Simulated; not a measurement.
in.yaml

```yaml
crystal:
  periodic: [false, false, false]
  atoms:
    - {symbol: C, position_ang: [0.000000, 0.165782, 2.976501]}
    - {symbol: Ga, position_ang: [0.000000, -0.053138, -0.594796]}
    - {symbol: H, position_ang: [0.000000, 1.116431, 3.509306]}
    - {symbol: H, position_ang: [0.000000, -0.702345, 3.630374]}
    - {symbol: H, position_ang: [0.000000, 1.286211, -1.463664]}
basis:
  gaussian: {orbitals: cc-pVDZ}
magnetization: {spin_polarized: false, initial_magnetization: 2}
hamiltonian: {xc: {name: PBE}}
correlation: {method: fic_mrcisd_q, electrons: outside_noble_gas}
scf: {lower_state_search: light}
output: {forces: true}
```

```sh
$ dft run in.yaml --threads 1 --pin off --events-out ev --progress --plain --max-ram 2393MiB
```

One thing in this input was set wrong on purpose, beside settings that are merely unusual. What is the gravest fault, and what does the program do?

Method needs an active space. How the run ends: refused.
```
Error: this correlation method needs an active space: name one as the reference
```

Time and hardware: the CCSD(T)/cc-pVDZ run behind this (5 atoms in its input) lasted 0.03 s of wall time on one thread of Intel Xeon Platinum 8488C. The host was shared, and the program was a development build.
